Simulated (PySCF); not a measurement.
Constitutional and geometric isomers with formula C4H8. Isolated molecules, 0 K electronic values unless said otherwise. One relaxed conformer stands for each flexible species; it need not be the lowest. Strings in code marks are SMILES.

All values below come from PySCF 2.14.0 with PBE-D3(BJ)/def2-TZVP // CAM-B3LYP-D3(BJ)/def2-TZVP. Excitations are Tamm–Dancoff values on a coarser integration grid. The basis has no diffuse functions, so Rydberg states are missing or too high.

```
species                         S1–T1 gap (TDA) (eV)  brightest of the four lowest singlets (TDA) (eV)  S1 oscillator strength
------------------------------  --------------------  ------------------------------------------------  ----------------------
`C=CCC` (C–C–C–C torsion 120°)                  2.43                                              7.54                   0.074
`C=C(C)C`                                          ?                                              7.53                   0.003
`C/C=C\C`                                       1.92                                                 ?                   0.001
`C1CCC1`                                        0.22                                                 –                   0.035
```

**Question.** What belongs in the gaps?

**Answer.** 
- `C=C(C)C`, S1–T1 gap (TDA) (eV): 1.99
- `C/C=C\C`, brightest of the four lowest singlets (TDA) (eV): 7.72
